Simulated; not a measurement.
**Molecular dynamics of CH8OSi**

Input:

```yaml
crystal:
  periodic: [false, false, false]
  atoms:
    - { symbol: Si, position_ang: [-0.299407, 0.246772, -0.041033] }
    - { symbol: C, position_ang: [-0.057935, 0.060564, 2.228634] }
    - { symbol: H, position_ang: [0.316333, 1.057568, 2.432144] }
    - { symbol: H, position_ang: [-0.645998, -0.229533, 3.103841] }
    - { symbol: H, position_ang: [0.778066, -0.627705, 2.177965] }
    - { symbol: H, position_ang: [1.110741, 0.675813, 0.115779] }
    - { symbol: H, position_ang: [-0.811791, 1.315886, -0.918638] }
    - { symbol: H, position_ang: [-0.190916, -1.077373, -0.684116] }
    - { symbol: O, position_ang: [-2.034578, -0.065265, 0.646248] }
    - { symbol: H, position_ang: [-2.451946, -0.878634, 0.379522] }
    - { symbol: H, position_ang: [-1.277067, -0.126096, 1.551953] }
basis:
  gaussian: { orbitals: "6-31G*" }
hamiltonian:
  xc: hf
md:
  timestep: 0.5
  n_steps: 200
  ensemble: nve
  temperature: 100.0
  initial_velocities: maxwell_boltzmann
  seed: 7307
```

Run as:

```bash
$ dft run input.yaml --threads 1 --pin off --max-ram 2048MiB --backend cpu --events-out ev --progress --plain --runs-dir out
```

It starts at the highest image of a converged band. Of that band: Neighbouring images differ by up to 4.1 eV, so the band resolves the path poorly. A vibrational analysis at the climbing image gives 2 clearly imaginary modes (1937i, 170i cm⁻¹): a point of higher order. A lower path may pass nearby, or the ends, which weren't checked, may share the extra mode.

Output, in part (one step line in 4, the closing report, with atoms numbered from 0):

```
md step     0: t =     0.00 fs  T =   100.0 K  F+E_penalty+E_count = -11052.53859417 eV  E_kin = 0.116334 eV  conserved = -11052.42226017 eV  (32 SCF iters)
md step     4: t =     2.00 fs  T =    98.1 K  F+E_penalty+E_count = -11052.53565201 eV  E_kin = 0.114162 eV  conserved = -11052.42149036 eV  (32 SCF iters)
md step     8: t =     4.00 fs  T =   203.4 K  F+E_penalty+E_count = -11052.65765413 eV  E_kin = 0.236612 eV  conserved = -11052.42104261 eV  (32 SCF iters)
md step    12: t =     6.00 fs  T =   516.2 K  F+E_penalty+E_count = -11053.02463855 eV  E_kin = 0.600557 eV  conserved = -11052.42408162 eV  (31 SCF iters)
md step    16: t =     8.00 fs  T =   487.2 K  F+E_penalty+E_count = -11052.99061258 eV  E_kin = 0.566781 eV  conserved = -11052.42383141 eV  (30 SCF iters)
md step    20: t =    10.00 fs  T =   818.5 K  F+E_penalty+E_count = -11053.38093996 eV  E_kin = 0.952163 eV  conserved = -11052.42877669 eV  (32 SCF iters)
md step    24: t =    12.00 fs  T =  1038.1 K  F+E_penalty+E_count = -11053.63138250 eV  E_kin = 1.207611 eV  conserved = -11052.42377155 eV  (31 SCF iters)
md step    28: t =    14.00 fs  T =  1079.7 K  F+E_penalty+E_count = -11053.67568197 eV  E_kin = 1.256000 eV  conserved = -11052.41968170 eV  (31 SCF iters)
md step    32: t =    16.00 fs  T =  1736.7 K  F+E_penalty+E_count = -11054.44674884 eV  E_kin = 2.020366 eV  conserved = -11052.42638279 eV  (30 SCF iters)
md step    36: t =    18.00 fs  T =  1923.9 K  F+E_penalty+E_count = -11054.66075109 eV  E_kin = 2.238180 eV  conserved = -11052.42257142 eV  (30 SCF iters)
md step    40: t =    20.00 fs  T =  2395.5 K  F+E_penalty+E_count = -11055.21642935 eV  E_kin = 2.786810 eV  conserved = -11052.42961967 eV  (30 SCF iters)
md step    44: t =    22.00 fs  T =  2566.0 K  F+E_penalty+E_count = -11055.40912965 eV  E_kin = 2.985137 eV  conserved = -11052.42399231 eV  (30 SCF iters)
md step    48: t =    24.00 fs  T =  2498.2 K  F+E_penalty+E_count = -11055.32751275 eV  E_kin = 2.906254 eV  conserved = -11052.42125828 eV  (30 SCF iters)
md step    52: t =    26.00 fs  T =  2815.1 K  F+E_penalty+E_count = -11055.70005429 eV  E_kin = 3.274880 eV  conserved = -11052.42517395 eV  (30 SCF iters)
md step    56: t =    28.00 fs  T =  2789.9 K  F+E_penalty+E_count = -11055.67038621 eV  E_kin = 3.245633 eV  conserved = -11052.42475273 eV  (30 SCF iters)
md step    60: t =    30.00 fs  T =  2948.5 K  F+E_penalty+E_count = -11055.85660711 eV  E_kin = 3.430161 eV  conserved = -11052.42644602 eV  (30 SCF iters)
md step    64: t =    32.00 fs  T =  3153.9 K  F+E_penalty+E_count = -11056.09397196 eV  E_kin = 3.669060 eV  conserved = -11052.42491199 eV  (30 SCF iters)
md step    68: t =    34.00 fs  T =  3029.3 K  F+E_penalty+E_count = -11055.94547246 eV  E_kin = 3.524112 eV  conserved = -11052.42136080 eV  (31 SCF iters)
md step    72: t =    36.00 fs  T =  3256.8 K  F+E_penalty+E_count = -11056.21223037 eV  E_kin = 3.788724 eV  conserved = -11052.42350606 eV  (30 SCF iters)
md step    76: t =    38.00 fs  T =  3378.1 K  F+E_penalty+E_count = -11056.35815601 eV  E_kin = 3.929886 eV  conserved = -11052.42826964 eV  (31 SCF iters)
md step    80: t =    40.00 fs  T =  3188.1 K  F+E_penalty+E_count = -11056.12967552 eV  E_kin = 3.708835 eV  conserved = -11052.42084064 eV  (32 SCF iters)
md step    84: t =    42.00 fs  T =  3363.4 K  F+E_penalty+E_count = -11056.33922528 eV  E_kin = 3.912820 eV  conserved = -11052.42640561 eV  (31 SCF iters)
md step    88: t =    44.00 fs  T =  3083.5 K  F+E_penalty+E_count = -11056.00921903 eV  E_kin = 3.587153 eV  conserved = -11052.42206635 eV  (33 SCF iters)
md step    92: t =    46.00 fs  T =  3040.0 K  F+E_penalty+E_count = -11055.95787020 eV  E_kin = 3.536515 eV  conserved = -11052.42135549 eV  (32 SCF iters)
md step    96: t =    48.00 fs  T =  3251.8 K  F+E_penalty+E_count = -11056.21130827 eV  E_kin = 3.782984 eV  conserved = -11052.42832420 eV  (31 SCF iters)
md step   100: t =    50.00 fs  T =  3048.4 K  F+E_penalty+E_count = -11055.96467575 eV  E_kin = 3.546283 eV  conserved = -11052.41839272 eV  (33 SCF iters)
md step   104: t =    52.00 fs  T =  3360.7 K  F+E_penalty+E_count = -11056.33744970 eV  E_kin = 3.909644 eV  conserved = -11052.42780589 eV  (33 SCF iters)
md step   108: t =    54.00 fs  T =  3232.8 K  F+E_penalty+E_count = -11056.18352179 eV  E_kin = 3.760869 eV  conserved = -11052.42265320 eV  (31 SCF iters)
md step   112: t =    56.00 fs  T =  3206.5 K  F+E_penalty+E_count = -11056.15201704 eV  E_kin = 3.730282 eV  conserved = -11052.42173492 eV  (31 SCF iters)
md step   116: t =    58.00 fs  T =  3443.4 K  F+E_penalty+E_count = -11056.43229898 eV  E_kin = 4.005852 eV  conserved = -11052.42644710 eV  (30 SCF iters)
md step   120: t =    60.00 fs  T =  3284.8 K  F+E_penalty+E_count = -11056.24284535 eV  E_kin = 3.821314 eV  conserved = -11052.42153170 eV  (30 SCF iters)
md step   124: t =    62.00 fs  T =  3340.2 K  F+E_penalty+E_count = -11056.31266109 eV  E_kin = 3.885774 eV  conserved = -11052.42688688 eV  (30 SCF iters)
md step   128: t =    64.00 fs  T =  3193.6 K  F+E_penalty+E_count = -11056.13914627 eV  E_kin = 3.715277 eV  conserved = -11052.42386965 eV  (30 SCF iters)
md step   132: t =    66.00 fs  T =  2967.8 K  F+E_penalty+E_count = -11055.87360261 eV  E_kin = 3.452541 eV  conserved = -11052.42106205 eV  (31 SCF iters)
md step   136: t =    68.00 fs  T =  3154.2 K  F+E_penalty+E_count = -11056.09348003 eV  E_kin = 3.669451 eV  conserved = -11052.42402922 eV  (30 SCF iters)
md step   140: t =    70.00 fs  T =  3258.8 K  F+E_penalty+E_count = -11056.21568013 eV  E_kin = 3.791049 eV  conserved = -11052.42463123 eV  (30 SCF iters)
md step   144: t =    72.00 fs  T =  3361.0 K  F+E_penalty+E_count = -11056.33541891 eV  E_kin = 3.909936 eV  conserved = -11052.42548269 eV  (31 SCF iters)
md step   148: t =    74.00 fs  T =  3434.6 K  F+E_penalty+E_count = -11056.42011323 eV  E_kin = 3.995560 eV  conserved = -11052.42455365 eV  (30 SCF iters)
md step   152: t =    76.00 fs  T =  3266.6 K  F+E_penalty+E_count = -11056.22313118 eV  E_kin = 3.800114 eV  conserved = -11052.42301739 eV  (31 SCF iters)
md step   156: t =    78.00 fs  T =  3231.7 K  F+E_penalty+E_count = -11056.18204944 eV  E_kin = 3.759550 eV  conserved = -11052.42249912 eV  (31 SCF iters)
md step   160: t =    80.00 fs  T =  3276.8 K  F+E_penalty+E_count = -11056.23862483 eV  E_kin = 3.812047 eV  conserved = -11052.42657804 eV  (31 SCF iters)
md step   164: t =    82.00 fs  T =  3118.8 K  F+E_penalty+E_count = -11056.05123643 eV  E_kin = 3.628239 eV  conserved = -11052.42299723 eV  (31 SCF iters)
md step   168: t =    84.00 fs  T =  3151.6 K  F+E_penalty+E_count = -11056.09066802 eV  E_kin = 3.666361 eV  conserved = -11052.42430699 eV  (31 SCF iters)
md step   172: t =    86.00 fs  T =  3051.4 K  F+E_penalty+E_count = -11055.97319196 eV  E_kin = 3.549819 eV  conserved = -11052.42337328 eV  (31 SCF iters)
md step   176: t =    88.00 fs  T =  3052.1 K  F+E_penalty+E_count = -11055.97202562 eV  E_kin = 3.550580 eV  conserved = -11052.42144542 eV  (30 SCF iters)
md step   180: t =    90.00 fs  T =  3331.6 K  F+E_penalty+E_count = -11056.30203192 eV  E_kin = 3.875777 eV  conserved = -11052.42625535 eV  (32 SCF iters)
md step   184: t =    92.00 fs  T =  3330.4 K  F+E_penalty+E_count = -11056.29720490 eV  E_kin = 3.874413 eV  conserved = -11052.42279161 eV  (31 SCF iters)
md step   188: t =    94.00 fs  T =  3383.3 K  F+E_penalty+E_count = -11056.36002415 eV  E_kin = 3.935927 eV  conserved = -11052.42409761 eV  (31 SCF iters)
md step   192: t =    96.00 fs  T =  3367.4 K  F+E_penalty+E_count = -11056.34273530 eV  E_kin = 3.917417 eV  conserved = -11052.42531859 eV  (30 SCF iters)
md step   196: t =    98.00 fs  T =  3176.1 K  F+E_penalty+E_count = -11056.11632984 eV  E_kin = 3.694931 eV  conserved = -11052.42139900 eV  (31 SCF iters)
md step   200: t =   100.00 fs  T =  3257.7 K  F+E_penalty+E_count = -11056.21517689 eV  E_kin = 3.789814 eV  conserved = -11052.42536301 eV  (32 SCF iters)
Total energy: -11056.21517689 eV, -406.3084135790 hartree
Atom 0 at    -0.945440     0.295277    -1.634397 Å, force     1.816898     0.352438    -2.004097 eV/Å
Atom 1 at     1.190113    -0.195937     6.583026 Å, force     0.562348     1.648630    -2.577405 eV/Å
Atom 2 at     0.213830     0.343896     6.486232 Å, force     1.174212    -0.256897     0.492641 eV/Å
Atom 3 at     2.062483     0.491766     6.179545 Å, force    -2.061467    -1.450050     1.117090 eV/Å
Atom 4 at     1.095706    -1.025001     5.852745 Å, force     0.367045     0.245723     0.950111 eV/Å
Atom 5 at     0.090780     1.177321    -1.014673 Å, force     0.015391    -0.273913    -0.503492 eV/Å
Atom 6 at    -1.598670     0.946106    -2.790431 Å, force     0.299224     0.296778    -0.093535 eV/Å
Atom 7 at    -0.505003    -1.028415    -2.088067 Å, force     0.573474     0.093655    -0.031371 eV/Å
Atom 8 at    -2.045727    -0.019975    -0.563353 Å, force    -2.271930    -0.622619     2.258717 eV/Å
Atom 9 at    -2.616729     0.696145    -0.353851 Å, force    -0.433018     0.153667     0.373858 eV/Å
Atom 10 at     1.390487    -0.505795     7.594728 Å, force    -0.042178    -0.187411     0.017483 eV/Å
Dipole moment:    -0.078434     0.303014    -0.012579 e Å
```

The run went to its last step. The conserved energy stayed within 0.81 meV per atom of its start (net change -0.28 meV per atom), so the integration is sound. The kinetic energy rose, since the run started high on the potential surface and went downhill. It ends in pieces (CH4 + H4OSi), so much of that is their flight and rotation, not heat. A run of 0.1 ps of so small a system gives no equilibrium averages. The orbitals stay closed-shell, which can raise the energy where a bond breaks towards radicals; this wasn't checked here.

Between its relaxed ends the band would form Si1–O9, C2–H11 and break Si1–C2, O9–H11. These pairs go: Si1–O9 1.89 → 1.57 Å, C2–H11 1.41 → 1.08 Å, Si1–C2 2.29 → 8.50 Å, O9–H11 1.18 → 8.87 Å. In the last frame they stand as after the step (other bonds may differ from the relaxed reactants and products). It ends as CH4 + H4OSi. Pairs count as bonded within 1.25 times the sum of covalent radii (0.12 Å more for H–H).

Last frame:

```xyz
11
Properties=species:S:1:pos:R:3
Si -0.945 0.295 -1.634
C 1.190 -0.196 6.583
H 0.214 0.344 6.486
H 2.062 0.492 6.179
H 1.096 -1.025 5.853
H 0.091 1.177 -1.015
H -1.599 0.946 -2.790
H -0.505 -1.028 -2.088
O -2.046 -0.020 -0.563
H -2.617 0.696 -0.354
H 1.391 -0.506 7.595
```

The run took 120 s on 1 thread of Intel(R) Xeon(R) 6975P-C (Granite Rapids), on a shared host, peak memory 0.13 GiB.
